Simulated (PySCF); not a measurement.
PySCF input:

```python
from pyscf import gto, scf, dft

mol = gto.M(
    atom='''
    C     0.00728032    0.00031015    0.17491065
    H    -0.01040746    0.86106198   -0.52673636
    H    -0.03327446   -0.86292291   -0.52272756
    ''',
    basis='def2-tzvpd',
    charge=0,
    spin=0,
    verbose=4,
)

mf = dft.RKS(mol, xc='m06l').density_fit(auxbasis='def2-universal-jkfit')
mf.grids.level = 4
mf.conv_tol = 1e-9
mf.max_cycle = 100
mf.max_memory = 1500
mf.kernel()
if not mf.converged:
    mf = mf.newton()
    mf.kernel(mf.make_rdm1())
mf.analyze()
```

Q: What final total energy does it print?

A: -39.13862 Eh (M06-L/def2-TZVPD). This is closed-shell singlet methylene, as set by `spin=0` and RKS; the ground state of CH2 is the triplet.
